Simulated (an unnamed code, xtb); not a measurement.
Molecule: methylidyne radical, CH, charge 0, multiplicity 2. SMILES: [CH]

Atoms: C1, H2. Bonds: C1-H2.

Optimised bond lengths (Å) and angles (degrees) at several levels: GFN-FF with xtb; GFN1-xTB with xtb; PBE0/def2-TZVP with the unnamed code; wB97X-V/def2-TZVP with the unnamed code; MP2/def2-TZVP with the unnamed code. The DFT and MP2 runs are unrestricted. PBE0 and the Hartree–Fock reference of MP2 are spin-contaminated, broken-symmetry solutions, with ⟨S²⟩ = 0.89 and 1.10; wB97X-V gives 0.75, the value for a pure doublet.

```tsv
coordinate	GFN-FF	GFN1-xTB	PBE0/def2-TZVP	wB97X-V/def2-TZVP	MP2/def2-TZVP
C1-H2	1.037	1.096	1.122	1.124	[?]
```

Some entries are withheld; supply them.


- C1-H2, MP2/def2-TZVP: 1.114
